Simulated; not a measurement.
Rock-salt YN

The numbers are results of r²SCAN0 (plane waves, PAW), not measurements.

Run with plane-wave cutoff 600 eV, 10×10×10 k mesh, scalar-relativistic PAW data made under PBE.

Cell: relaxed at this level.

```
Property                                    Result
----------------------------------------  --------
elastic constant C11                       347 GPa
elastic constant C12                      92.9 GPa
elastic constant C44                       140 GPa
Voigt–Reuss–Hill bulk modulus              178 GPa
polycrystal shear modulus (Hill average)   135 GPa
Young modulus                              323 GPa
Poisson ratio                                0.197
```

Elastic constants are with the ions relaxed.

Static lattice: no zero-point or thermal effects.
